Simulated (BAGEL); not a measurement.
# C3H5Cl (1-chloro-1-propene(Z)) at HF/STO-3G (density fitting with qzvpp-jkfit)

Aim: the energy change on altering one bond length of C3H5Cl (1-chloro-1-propene(Z)) at HF/STO-3G (density fitting with qzvpp-jkfit), from 2 runs. 

Program for the calculation: BAGEL 1.2.2.

## Step 1: The structure to begin with

C3H5Cl: 9 atoms, total charge 0, spin state singlet. As SMILES, `C/C=C\Cl`. The shape is that of a GFN2-xTB optimisation.

Bond lengths: C1–C2 1.493 Å, C2–C3 1.322 Å, C3–Cl4 1.724 Å, C1–H5 1.089 Å, C1–H6 1.090 Å, C1–H7 1.086 Å, C2–H8 1.080 Å, C3–H9 1.077 Å. Some angles: C1–C2–C3 124.4°, C2–C3–Cl4 122.4°, C1–C2–H8 117.8°, C3–C2–H8 117.9°, C2–C1–H5 110.3°, C2–C1–H6 110.2°, C2–C1–H7 111.1°, C2–C3–H9 124.2°, Cl4–C3–H9 113.4°, H5–C1–H6 107.2°.

## Step 2: The energy at HF/STO-3G (density fitting with qzvpp-jkfit)

The input, input.json:

```json
{ "bagel" : [

{
  "title" : "molecule",
  "basis" : "sto-3g",
  "df_basis" : "qzvpp-jkfit",
  "angstrom" : "true",
  "geometry" : [
    { "atom" : "C", "xyz" : [      -0.033910,       0.957710,      -0.614560 ] },
    { "atom" : "C", "xyz" : [       0.580520,      -0.195560,       0.107930 ] },
    { "atom" : "C", "xyz" : [      -0.106820,      -1.136210,       0.733580 ] },
    { "atom" : "Cl", "xyz" : [      -1.830200,      -1.137480,       0.788740 ] },
    { "atom" : "H", "xyz" : [      -0.689930,       0.600050,      -1.407260 ] },
    { "atom" : "H", "xyz" : [      -0.644450,       1.547920,       0.068060 ] },
    { "atom" : "H", "xyz" : [       0.727880,       1.597630,      -1.048940 ] },
    { "atom" : "H", "xyz" : [       1.658250,      -0.265500,       0.119680 ] },
    { "atom" : "H", "xyz" : [       0.338660,      -1.968580,       1.252780 ] }
  ]
},

{
  "title" : "hf"
},

{
  "title" : "print",
  "file" : "orbitals.molden",
  "orbitals" : "true"
}

]}
```

On the command line:

```console
$ BAGEL_NUM_THREADS=1 BAGEL input.json > input.out
```

Standard output:

```text
* using 1 threads per process

  ===============================================================
  ===============================================================

  *** Geometry ***

  { "atom" : "C", "xyz" : [     -0.064081,      1.809810,     -1.161350 ] },
  { "atom" : "C", "xyz" : [      1.097024,     -0.369555,      0.203958 ] },
  { "atom" : "C", "xyz" : [     -0.201861,     -2.147126,      1.386265 ] },
  { "atom" : "Cl", "xyz" : [     -3.458577,     -2.149526,      1.490503 ] },
  { "atom" : "H", "xyz" : [     -1.303779,      1.133930,     -2.659336 ] },
  { "atom" : "H", "xyz" : [     -1.217834,      2.925145,      0.128615 ] },
  { "atom" : "H", "xyz" : [      1.375494,      3.019083,     -1.982209 ] },
  { "atom" : "H", "xyz" : [      3.133638,     -0.501722,      0.226162 ] },
  { "atom" : "H", "xyz" : [      0.639975,     -3.720077,      2.367411 ] },

  Number of auxiliary basis functions:      443

  Since a DF basis is specified, we compute 2- and 3-index integrals:
    o Being stored without compression. Storage requirement is 0.003 GB

  Number of basis functions:       29
  Number of electrons      :       40

    * METHOD: MOLECULE                             0.09

  *** RHF ***

  === Nuclear Repulsion ===
   147.8611517779

      * DIIS with orbital gradients will be used.

  === RHF iteration (sto-3g) ===
      0       -569.61781161          0.01057553           0.01
      1       -569.65808139          0.00358111           0.01
      2       -569.66146302          0.00116017           0.01
      3       -569.66191327          0.00024067           0.01
      4       -569.66193559          0.00004677           0.01
      5       -569.66193719          0.00000922           0.01
      6       -569.66193725          0.00000294           0.01
      7       -569.66193726          0.00000051           0.01
      8       -569.66193726          0.00000011           0.01
      9       -569.66193726          0.00000003           0.01
     10       -569.66193726          0.00000001           0.01
    * SCF iteration converged.

    * Permanent dipole moment:
           (   -0.815492,    -0.188605,     0.147198) a.u.

    * METHOD: HF                                   0.15

    * METHOD: PRINT                                0.00

  ===============================================================
```

Run time: 0.54 s. Hardware: 1 thread of Intel Xeon 6975P-C (Granite Rapids), shared host; peak memory 0.078 GiB.

## Step 3: The distorted shape, same level

The input, job.json:

```json
{ "bagel" : [

{
  "title" : "molecule",
  "basis" : "sto-3g",
  "df_basis" : "qzvpp-jkfit",
  "angstrom" : "true",
  "geometry" : [
    { "atom" : "C", "xyz" : [       0.294096,       1.136538,      -0.218215 ] },
    { "atom" : "C", "xyz" : [       0.908526,      -0.016732,       0.504275 ] },
    { "atom" : "C", "xyz" : [       0.221186,      -0.957382,       1.129925 ] },
    { "atom" : "Cl", "xyz" : [      -1.502194,      -0.958652,       1.185085 ] },
    { "atom" : "H", "xyz" : [      -0.689930,       0.600050,      -1.407260 ] },
    { "atom" : "H", "xyz" : [      -0.316444,       1.726748,       0.464405 ] },
    { "atom" : "H", "xyz" : [       1.055886,       1.776458,      -0.652595 ] },
    { "atom" : "H", "xyz" : [       1.986256,      -0.086672,       0.516025 ] },
    { "atom" : "H", "xyz" : [       0.666666,      -1.789752,       1.649125 ] }
  ]
},

{
  "title" : "hf"
},

{
  "title" : "print",
  "file" : "orbitals.molden",
  "orbitals" : "true"
}

]}
```

On the command line:

```console
$ BAGEL_NUM_THREADS=1 BAGEL job.json > job.out
```

Standard output:

```text
* using 1 threads per process

  ===============================================================
  ===============================================================

  *** Geometry ***

  { "atom" : "C", "xyz" : [      0.555761,      2.147746,     -0.412367 ] },
  { "atom" : "C", "xyz" : [      1.716865,     -0.031619,      0.952942 ] },
  { "atom" : "C", "xyz" : [      0.417981,     -1.809190,      2.135249 ] },
  { "atom" : "Cl", "xyz" : [     -2.838735,     -1.811590,      2.239486 ] },
  { "atom" : "H", "xyz" : [     -1.303779,      1.133930,     -2.659336 ] },
  { "atom" : "H", "xyz" : [     -0.597992,      3.263081,      0.877598 ] },
  { "atom" : "H", "xyz" : [      1.995335,      3.357019,     -1.233226 ] },
  { "atom" : "H", "xyz" : [      3.753480,     -0.163786,      0.975146 ] },
  { "atom" : "H", "xyz" : [      1.259816,     -3.382141,      3.116395 ] },

  Number of auxiliary basis functions:      443

  Since a DF basis is specified, we compute 2- and 3-index integrals:
    o Being stored without compression. Storage requirement is 0.003 GB

  Number of basis functions:       29
  Number of electrons      :       40

    * METHOD: MOLECULE                             0.15

  *** RHF ***

  === Nuclear Repulsion ===
   146.2689682172

      * DIIS with orbital gradients will be used.

  === RHF iteration (sto-3g) ===
      0       -569.48362660          0.01243901           0.01
      1       -569.53633313          0.00412193           0.01
      2       -569.54084265          0.00116149           0.01
      3       -569.54132618          0.00035309           0.01
      4       -569.54136533          0.00007331           0.01
      5       -569.54136843          0.00002404           0.01
      6       -569.54136877          0.00000755           0.01
      7       -569.54136881          0.00000196           0.01
      8       -569.54136881          0.00000049           0.01
      9       -569.54136881          0.00000013           0.01
     10       -569.54136881          0.00000004           0.01
     11       -569.54136881          0.00000001           0.01
     12       -569.54136881          0.00000000           0.01
    * SCF iteration converged.

    * Permanent dipole moment:
           (   -0.838481,    -0.179439,     0.079775) a.u.

    * METHOD: HF                                   0.21

    * METHOD: PRINT                                0.00

  ===============================================================
```

Wall time 0.71 s (1 thread of Intel Xeon 6975P-C (Granite Rapids), shared host); peak memory 0.078 GiB.

## Step 4: Summary of results

At HF/STO-3G (density fitting with qzvpp-jkfit):

| quantity | value |
| --- | --- |
| first shape: total energy | -569.66194 Eh |
| first shape: dipole moment | 2.16 D |
| first shape: HOMO energy | -8.44 eV |
| first shape: LUMO energy | 7.82 eV |
| first shape: HOMO–LUMO gap | 16.27 eV |
| distorted shape: total energy | -569.54137 Eh |
| distorted shape: dipole moment | 2.19 D |
| distorted shape: HOMO energy | -8.16 eV |
| distorted shape: LUMO energy | 6.83 eV |
| distorted shape: HOMO–LUMO gap | 14.99 eV |
| energy change with the C1–H5 bond stretched from 1.089 to 1.634 Å | 3.281 eV |

**Reading.** With the C1–H5 bond stretched from 1.089 to 1.634 Å the energy rises by 3.28 eV (317 kJ/mol). The first shape isn't relaxed at this level, so the change isn't measured from a minimum. The minimal basis adds a large error of its own.
